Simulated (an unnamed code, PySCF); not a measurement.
This unnamed-code input computes a r2SCAN/def2-TZVPD energy:

Unnamed-code input:
```yaml
crystal:
  periodic: [false, false, false]
  atoms:
    - {symbol: N, position_ang: [-0.00019178, 0.02806202, -0.31964963]}
    - {symbol: O, position_ang: [1.09765687, -0.02347822, 0.13820486]}
    - {symbol: O, position_ang: [-1.09748907, -0.00107604, 0.14148857]}
basis:
  gaussian:
    orbitals: def2-TZVPD
hamiltonian:
  xc: {name: r2SCAN}
magnetization: {spin_polarized: true, initial_magnetization: 1}
output: {forces: true}
```

Write an input for the same energy in PySCF and say what it gives.


```python
from pyscf import gto, scf, dft

mol = gto.M(
    atom='''
    N    -0.00019178    0.02806202   -0.31964963
    O     1.09765687   -0.02347822    0.13820486
    O    -1.09748907   -0.00107604    0.14148857
    ''',
    basis='def2-tzvpd',
    charge=0,
    spin=1,
    verbose=4,
)

mf = dft.UKS(mol, xc='r2scan').density_fit(auxbasis='def2-universal-jkfit')
mf.grids.level = 4
mf.conv_tol = 1e-9
mf.max_cycle = 100
mf.max_memory = 1500
mf.kernel()
if not mf.converged:
    mf = mf.newton()
    mf.kernel(mf.make_rdm1())
for _ in range(2):
    mo, _, stable, _ = mf.stability(return_status=True)
    if stable:
        break
    mf.kernel(mf.make_rdm1(mo, mf.mo_occ))
mf.analyze()
```
It gives -205.07959 Eh, and the unnamed code -205.07954 Eh, a difference of 0.05 mEh, from the treatment of integrals and grids.

It need not be the lowest isomer of its formula.
